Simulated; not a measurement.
## Nudged elastic band run: CH₆AlN

input.yaml

```yaml
crystal:
  periodic: [false, false, false]
  atoms:
    - { symbol: C, position_ang: [-0.774107, 0.898265, -0.896772] }
    - { symbol: Al, position_ang: [0.597416, -0.348152, -0.24123] }
    - { symbol: "N", position_ang: [0.559845, -0.928209, 1.441985] }
    - { symbol: H, position_ang: [-1.444483, 0.404411, -1.60851] }
    - { symbol: H, position_ang: [-0.327921, 1.743528, -1.430431] }
    - { symbol: H, position_ang: [-1.39615, 1.304561, -0.094705] }
    - { symbol: H, position_ang: [1.771781, -0.886926, -1.156363] }
    - { symbol: H, position_ang: [1.22025, -1.565634, 1.83884] }
    - { symbol: H, position_ang: [-0.11803, -0.668144, 2.130085] }
basis:
  gaussian: { orbitals: def2-SVPD }
hamiltonian:
  xc: hf
neb:
  order_check: false
  images: 5
  f_tol: 0.05
  max_iterations: 60
  initial_path: idpp
  final_atoms:
    - { symbol: C, position_ang: [-0.78338423, 0.88835738, -0.89894187] }
    - { symbol: Al, position_ang: [0.45832362, -0.4999286, -0.27079198] }
    - { symbol: "N", position_ang: [0.68546705, -0.79015746, 1.47104768] }
    - { symbol: H, position_ang: [-0.24109199, 1.71544692, -1.37025581] }
    - { symbol: H, position_ang: [-1.38857947, 1.31440041, -0.09397622] }
    - { symbol: H, position_ang: [-1.46967874, 0.4990717, -1.65799203] }
    - { symbol: H, position_ang: [1.30259831, -1.40229627, -1.2606579] }
    - { symbol: H, position_ang: [1.3053537, -1.47286199, 1.8577554] }
    - { symbol: H, position_ang: [0.21959276, -0.29833207, 2.20671173] }
```

Run as:

```bash
$ dft run input.yaml --threads 2 --pin off --max-ram 3072MiB --backend cpu --events-out ev --progress --plain --runs-dir out
```

Output, in part (warnings, iteration lines, the closing report on the highest movable image, with atoms numbered from 0):

```
NEB end point (image 0): max|allowed force component| = 1.026e-2 eV/Å (the criterion of neb.relax_end_points is 1.000e-2)
NEB end point (image 6): max|allowed force component| = 4.721e-3 eV/Å (the criterion of neb.relax_end_points is 1.000e-2)
NEB iter   1: max|band force component| = 5.791e-1 eV/Å  barrier→ = 0.0865 eV  barrier← = 0.0866 eV  Δτ_max = 0.1486 Å  (168 SCF iters)
NEB iter   2: max|band force component| = 1.704e-1 eV/Å  barrier→ = 0.0184 eV  barrier← = 0.0186 eV  CI = image 3  Δτ_max = 0.0781 Å  (123 SCF iters)
NEB iter   3: max|band force component| = 1.258e-1 eV/Å  barrier→ = 0.0099 eV  barrier← = 0.0101 eV  CI = image 3  Δτ_max = 0.0337 Å  (120 SCF iters)
NEB iter   4: max|band force component| = 1.047e-1 eV/Å  barrier→ = 0.0085 eV  barrier← = 0.0087 eV  CI = image 3  Δτ_max = 0.0195 Å  (107 SCF iters)
NEB iter   5: max|band force component| = 4.744e-2 eV/Å  barrier→ = 0.0067 eV  barrier← = 0.0068 eV  CI = image 3  Δτ_max = 0.0000 Å  (233 SCF iters)
Total energy: -9187.33939461 eV, -337.6284953496 hartree
Atom 0 at    -1.027968     0.607651    -0.875808 Å, force     0.002251    -0.018425     0.014225 eV/Å
Atom 1 at     0.407318    -0.583644    -0.247717 Å, force     0.001085     0.003695     0.012023 eV/Å
Atom 2 at     1.078015    -0.352137     1.386334 Å, force    -0.043811     0.047547    -0.007455 eV/Å
Atom 3 at    -1.336925     0.388115    -1.900920 Å, force     0.000914     0.004069    -0.004659 eV/Å
Atom 4 at    -0.712806     1.655788    -0.844891 Å, force    -0.003899     0.009645    -0.006844 eV/Å
Atom 5 at    -1.919264     0.532559    -0.243326 Å, force     0.014682    -0.004345    -0.003098 eV/Å
Atom 6 at     1.019277    -1.754163    -1.118954 Å, force     0.004083    -0.008442    -0.001969 eV/Å
Atom 7 at     1.807734    -0.894216     1.801576 Å, force     0.006676    -0.021177    -0.016031 eV/Å
Atom 8 at     0.773219     0.353747     2.026605 Å, force     0.018019    -0.012567     0.013808 eV/Å
Dipole moment:    -0.008880     0.103756     0.160155 e Å
```

It converged. The top lies less than 8 meV above the higher end, about what the thresholds resolve: the motion is nearly free. A vibrational analysis at the climbing image gives one clearly imaginary mode, 53i cm⁻¹: a first-order saddle point.

Final band (atoms are numbered from 1 in the order of the input):

```json
{"image": "0", "path coordinate (Å)": "0.00", "energy (kJ/mol)": "0.0", "dihedral H5–C1–Al2–N3 (°)": "132"}
{"image": "1", "path coordinate (Å)": "0.64", "energy (kJ/mol)": "0.0", "dihedral H5–C1–Al2–N3 (°)": "107"}
{"image": "2", "path coordinate (Å)": "1.27", "energy (kJ/mol)": "0.4", "dihedral H5–C1–Al2–N3 (°)": "82"}
{"image": "3", "path coordinate (Å)": "1.91", "energy (kJ/mol)": "0.6", "dihedral H5–C1–Al2–N3 (°)": "58"}
{"image": "4", "path coordinate (Å)": "2.50", "energy (kJ/mol)": "0.4", "dihedral H5–C1–Al2–N3 (°)": "35"}
{"image": "5", "path coordinate (Å)": "3.09", "energy (kJ/mol)": "0.0", "dihedral H5–C1–Al2–N3 (°)": "14"}
{"image": "6", "path coordinate (Å)": "3.69", "energy (kJ/mol)": "0.0", "dihedral H5–C1–Al2–N3 (°)": "-9"}
```

The run took 78 s on 2 threads of AMD EPYC 7571 (shared host), peak memory 0.24 GiB.
